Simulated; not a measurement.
Input file for the program: R-CCSD(T)/aug-cc-pV(D+d)Z on H2S (SMILES S) with ghost functions, monomers drawn apart or pushed together. Files ending in .json are basis or fitting sets from the Basis Set Exchange.

Input:
```yaml
crystal:
  periodic: [false, false, false]
  atoms:
    - {symbol: S, position_ang: [0.14783482, 0.12317471, -0.19878010]}
    - {symbol: H, position_ang: [0.90338942, 0.48977931, 0.84802223]}
    - {symbol: H, position_ang: [-0.29284410, -0.97515933, 0.43460213]}
basis:
  gaussian:
    orbitals: aug-cc-pV_D+d_Z.json
    ghost_atoms:
      - {symbol: C, position_ang: [-0.94519741, -0.30451885, 6.12256108]}
      - {symbol: C, position_ang: [0.58044472, -0.26956051, 6.13004835]}
      - {symbol: H, position_ang: [-1.34437024, -0.02579754, 5.14568783]}
      - {symbol: H, position_ang: [-1.35950549, 0.38909800, 6.85662660]}
      - {symbol: H, position_ang: [-1.31987801, -1.30134338, 6.36373533]}
      - {symbol: H, position_ang: [1.00061033, -0.97583102, 5.41057525]}
      - {symbol: H, position_ang: [0.98036585, -0.52997441, 7.11184775]}
      - {symbol: H, position_ang: [0.95568035, 0.72487611, 5.87798616]}
magnetization: {spin_polarized: false}
correlation: {method: ccsd_t, electrons: outside_noble_gas}
scf: {lower_state_search: off}
```

The log:

```
WARN dft: RAYON_NUM_THREADS=1 ignored (pool sized by the plan → 1); use --threads N
Functional definition: HF
these checks for a lower state are left out or cut short: stability, starts, cluster_reference, orbital_swaps, neighbouring_geometries, increment
integrals: 0.35 GiB planned
1231 factors; integrals over basis functions are off by at most 9.9e-4 eV
mean field: 0.30 GiB planned
mean field evaluation 1: about -10848.6735 eV, gradient 1.1e1 eV
mean field evaluation 2: about -10848.6734 eV, gradient 1.1e1 eV
mean field evaluation 4: about -10849.2272 eV, gradient 1.3e0 eV
mean field evaluation 8: about -10849.2401 eV, gradient 4.9e-4 eV
mean field -10849.24009975 eV, -398.7022197869 hartree, gradient 1.6e-6 eV, S^2 0.000000; 0 other end points of the search recorded, 0 dependent functions left out
5 core orbitals not correlated
reference -10849.24009975 eV, -398.7022197869 hartree; 4, 4 occupied and 141, 141 virtual orbitals, 1231 factors
second order -4.26448418 eV of doubles, -0.00000000 eV of singles
coupled cluster: 0.96 GiB planned
cycle   1  -4.74806849 eV  change   -4.8e-1 eV  update   4.9e-2
cycle   2  -4.90433024 eV  change   -1.6e-1 eV  update   1.6e-2
cycle   3  -4.91417355 eV  change   -9.8e-3 eV  update   3.8e-3
cycle   4  -4.91372676 eV  change    4.5e-4 eV  update   1.0e-3
cycle   5  -4.91335193 eV  change    3.7e-4 eV  update   2.7e-4
cycle   6  -4.91330354 eV  change    4.8e-5 eV  update   7.8e-5
cycle   7  -4.91330800 eV  change   -4.5e-6 eV  update   2.6e-5
cycle   8  -4.91330903 eV  change   -1.0e-6 eV  update   1.0e-5
cycle   9  -4.91330694 eV  change    2.1e-6 eV  update   3.6e-6
perturbative correction -0.14131981 eV, -0.0051934071 hartree
Total energy: -10854.29472650 eV, -398.8879738937 hartree
Checks for a lower state left out: stability, starts, cluster_reference, orbital_swaps, neighbouring_geometries, increment
```

The run converged.

Cost: about 7 core-seconds (a rough figure).
